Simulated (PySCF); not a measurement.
TDDFT excited states: C5H8O

Compound: C5H8O.
Z-matrix (Å and degrees, GFN2-xTB geometry), rows numbered from 1:
```
O 
C   1  1.1978
C   2  1.5021  1  125.48
C   3  1.5142  2  111.25  1  -133.47
C   4  1.4986  3  119.56  2   149.27
C   5  1.4984  4   60.02  3  -108.70
H   2  1.1085  1  121.12  3  -179.90
H   3  1.0910  2  109.35  1   -10.54
H   3  1.0952  2  107.27  1   106.79
H   4  1.0836  3  113.76  2   -65.47
H   5  1.0792  4  118.50  6  -108.39
H   5  1.0792  4  118.07  6   107.96
H   6  1.0791  4  118.57  5   108.27
H   6  1.0793  4  117.87  5  -108.09
```

Method used: TDDFT PBE0/def2-SVPD, vertical, gas phase, core orbitals frozen in the response in PySCF.

```
state  E (eV)  λ (nm)  ν̃ (cm⁻¹)       f  main configurations (H = HOMO, L = LUMO)
   S1    4.28   289.6      34540  0.0002                                 H→L (97%)
   S2    6.71   184.7      54140  0.0039                  H-1→L (84%), H-2→L (14%)
   S3    7.02   176.7      56590   0.015                  H-2→L (77%), H-1→L (14%)
   S4    7.11   174.4      57350   0.022                   H→L+1 (78%), H→L+2 (8%)
   S5    7.41   167.3      59780   0.041                               H→L+2 (87%)
   S6    7.69   161.3      62000  0.0024                  H→L+3 (52%), H→L+4 (38%)
   S7    7.77   159.5      62690  0.0044                  H→L+4 (47%), H→L+3 (44%)
   S8    8.14   152.3      65660   0.020                  H-3→L (80%), H-5→L (16%)
```

Triplets, Tamm–Dancoff:

```tsv
state	E (eV)	λ (nm)	main configurations (H = HOMO, L = LUMO)
T1	3.64	340.9	H→L (95%)
T2	6.02	206.1	H-5→L (54%), H-3→L (19%), H-1→L (10%)
T3	6.55	189.2	H-1→L (58%), H-2→L (34%)
```

The lowest singlet lies at 4.28 eV (290 nm, ultraviolet) and is dark (f under 0.0005); its leading configuration is HOMO→LUMO (97%). The strongest level in the table is S5 at 7.41 eV (167 nm, f = 0.041). S1 has the pattern of n→π* at C=O. Weighted by f, the mean energy of these states is 7.42 eV. The oscillator strengths of these states sum to 0.109; summed over the whole spectrum of an exact calculation they would give the number of electrons, 46 (Thomas–Reiche–Kuhn). The listed states span 3.86 eV, and the widest gap between neighbours is 2.43 eV (S1 to S2). No computed singlet lies in the visible range (380 to 750 nm); the lowest, at 290 nm, stands 1.02 eV above its violet end (3.26 eV). Singlets were solved by full linear response, triplets in the Tamm–Dancoff approximation.

One conformer stands for the species.

Time and hardware: the TDDFT PBE0/def2-SVPD run behind this (14 atoms in its input) took 26 s of wall time on one thread of Intel Xeon Platinum 8259CL, with a peak memory of 0.67 GiB. The host was shared with other jobs.
